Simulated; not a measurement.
Input file for the program: R-BLYP/def2-TZVPPD on CH4 (SMILES C). Files ending in .json are basis or fitting sets from the Basis Set Exchange.

Input:
```yaml
crystal:
  periodic: [false, false, false]
  atoms:
    - {symbol: C, position_ang: [-0.02331446, -0.00315736, 0.11219479]}
    - {symbol: H, position_ang: [-0.92380223, -0.61666894, 0.13498743]}
    - {symbol: H, position_ang: [0.61089034, -0.24874705, 0.96280025]}
    - {symbol: H, position_ang: [0.51752227, -0.19591626, -0.81338865]}
    - {symbol: H, position_ang: [-0.30088969, 1.05004129, 0.15171320]}
basis:
  gaussian:
    orbitals: def2-TZVPPD.json
hamiltonian:
  xc: {name: BLYP}
scf: {lower_state_search: off}
```

The head of its log:

```
WARN dft: RAYON_NUM_THREADS=1 ignored (pool sized by the plan → 1); use --threads N
Functional definition: BLYP
these checks for a lower state are left out or cut short: stability, starts, cluster_reference, orbital_swaps, neighbouring_geometries, increment
integrals: 0.01 GiB planned
410 factors; their error is unknown
mean field: 0.20 GiB planned
mean field evaluation 1: about -1093.9098 eV, gradient 6.0e1 eV
mean field evaluation 2: about -1083.7980 eV, gradient 7.9e1 eV
```

Q: What total energy does the run end on?

A: -40.5016 hartree.
